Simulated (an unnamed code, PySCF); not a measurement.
Pair of molecules: C2H2 (SMILES C#C) (first 4 atoms) with C2H2 (SMILES C#C); geometry from B3LYP-D3(BJ)/def2-TZVP.
(charge 0, multiplicity 1):
| atom | x (Å) | y (Å) | z (Å) |
|---|---|---|---|
| C | 0.0274 | -0.0638 | -1.1616 |
| C | -0.0176 | 0.0086 | 0.0329 |
| H | 0.0669 | -0.1278 | -2.2216 |
| H | -0.0559 | 0.0714 | 1.0955 |
| C | -0.3576 | 0.5095 | 3.8043 |
| C | 0.3464 | -0.4551 | 3.7201 |
| H | -0.9822 | 1.3662 | 3.8830 |
| H | 0.9710 | -1.3121 | 3.6451 |

Monomers are frozen at their geometry in the pair; levels with a basis set take the counterpoise correction.

Frozen-core correlation. CBS: X⁻³ extrapolation of the correlation energy, Hartree–Fock from the larger set.

The values were computed with the unnamed code with Gaussian orbitals; PySCF for the dispersion terms.

PBE/def2-TZVPPD gives -1.17 kcal/mol for the interaction energy.

Task: How do the other levels lie against it? Give each less PBE: PBE-D3(BJ)/def2-TZVPPD, r2SCAN/def2-TZVPPD, PBE0/def2-TZVPPD, wB97M-V/def2-TZVPPD, B2PLYP/def2-TZVPPD, MP2/CBS(aug-cc-pVTZ, aug-cc-pVQZ), MP2/CBS(aug-cc-pVTZ, aug-cc-pVQZ) + ΔCCSD(T)/aug-cc-pVDZ.

Result: PBE-D3(BJ)/def2-TZVPPD -0.64; r2SCAN/def2-TZVPPD -0.04; PBE0/def2-TZVPPD -0.01; wB97M-V/def2-TZVPPD -0.29; B2PLYP/def2-TZVPPD 0.19; MP2/CBS(aug-cc-pVTZ, aug-cc-pVQZ) -0.45; MP2/CBS(aug-cc-pVTZ, aug-cc-pVQZ) + ΔCCSD(T)/aug-cc-pVDZ -0.32 kcal/mol. 1 of 7 lie above PBE; the widest gap is to PBE-D3(BJ)/def2-TZVPPD.
